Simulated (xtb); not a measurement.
CH₃S, charge -1, singlet, at a GFN2-xTB geometry of the parent state (a state made from the parent by changing its charge); GFN0-xTB run with xtb.

Input for xtb:
```
$ xtb mol.xyz --gfn 0 --chrg -1 --uhf 0 --json

# file mol.xyz
5

C      0.01437225     1.10467196     0.00732222
S     -0.00894335    -0.68739846    -0.00455636
H      1.04719307     1.44329523     0.02596812
H     -0.50936900     1.45780609     0.89203890
H     -0.48096403     1.46924225    -0.88903858
```

Output, abridged:

```
   ID    Z sym.   atoms
    1    6 C      1
    2   16 S      2
    3    1 H      3-5

           -------------------------------------------------
          |                Calculation Setup                |
           -------------------------------------------------

           -------------------------------------------------
          |                 G F N 0 - x T B                 |
           -------------------------------------------------

          ...................................................
          :                      SETUP                      :
          :.................................................:
          :  # basis functions                  20          :
          :  # atomic orbitals                  19          :
          :  # shells                           11          :
          :  # electrons                        14          :
          :  electronic temp.          300.0000000     K    :
          :  accuracy                    1.0000000          :
          :  -> integral cutoff          0.2500000E+02      :
          :  -> integral neglect         0.1000000E-07      :
          ...................................................

         :::::::::::::::::::::::::::::::::::::::::::::::::::::
         ::                     SUMMARY                     ::
         :::::::::::::::::::::::::::::::::::::::::::::::::::::
         :: total energy              -8.495798339784 Eh    ::
         :: gradient norm              0.035064838056 Eh/a0 ::
         :: HOMO-LUMO gap              5.534769652763 eV    ::
         ::.................................................::
         :: H0 energy                 -7.469019505736 Eh    ::
         :: repulsion energy           0.066300113870 Eh    ::
         :: electrostat energy        -1.092244560392 Eh    ::
         :: -> Gsolv                   0.000000000000 Eh    ::
         ::    -> Gsasa                0.000000000000 Eh    ::
         ::    -> Gshift               0.000000000000 Eh    ::
         :: dispersion energy         -0.000834387527 Eh    ::
         :: short-range corr.          0.000000000000 Eh    ::
         :: add. restraining           0.000000000000 Eh    ::
         :: total charge              -1.000000000000 e     ::
         :::::::::::::::::::::::::::::::::::::::::::::::::::::

           -------------------------------------------------
          |                Property Printout                |
[...]
        11                         -0.0921548              -2.5077
        12                         -0.0232224              -0.6319
        13                         -0.0232224              -0.6319
        14                          0.0049404               0.1344
        15                          0.0049404               0.1344
        16                          0.2858025               7.7771
        17                          0.2919324               7.9439
        18                          0.2919325               7.9439
        19                          0.3858880              10.5005
      -------------------------------------------------------------
                  HL-Gap            0.2033990 Eh            5.5348 eV
             Fermi-level            0.0000000 Eh            0.0000 eV

     #   Z          covCN         q      C6AA      α(0)
     1   6 C        3.746    -0.200    27.402     7.556
     2  16 S        0.972    -0.565   164.389    21.690
     3   1 H        0.925    -0.078     4.863     3.449
     4   1 H        0.925    -0.078     4.863     3.449
     5   1 H        0.925    -0.078     4.863     3.449

 Mol. C6AA /au·bohr⁶  :        606.441443
 Mol. C8AA /au·bohr⁸  :      19777.268556
 Mol. α(0) /au        :         39.591619

Wiberg/Mayer (AO) data.
largest (>0.10) Wiberg bond orders for each atom

 ---------------------------------------------------------------------------
     #   Z sym  total        # sym  WBO       # sym  WBO       # sym  WBO
 ---------------------------------------------------------------------------
     1   6 C    3.967 --     2 S    1.024     5 H    0.981     4 H    0.981
                             3 H    0.981
     2  16 S    1.069 --     1 C    1.024
     3   1 H    0.991 --     1 C    0.981
     4   1 H    0.991 --     1 C    0.981
     5   1 H    0.991 --     1 C    0.981
 ---------------------------------------------------------------------------

Topologies differ in total number of bonds
Writing topology from bond orders to xtbtopo.mol

 dipole moment from electron density (au)
     X       Y       Z
   0.0255   1.9627   0.0130  total (Debye):    4.989

           -------------------------------------------------
          | TOTAL ENERGY               -8.495798339784 Eh   |
          | GRADIENT NORM               0.035064838056 Eh/α |
          | HOMO-LUMO GAP               5.534769652763 eV   |
           -------------------------------------------------

normal termination of xtb
```
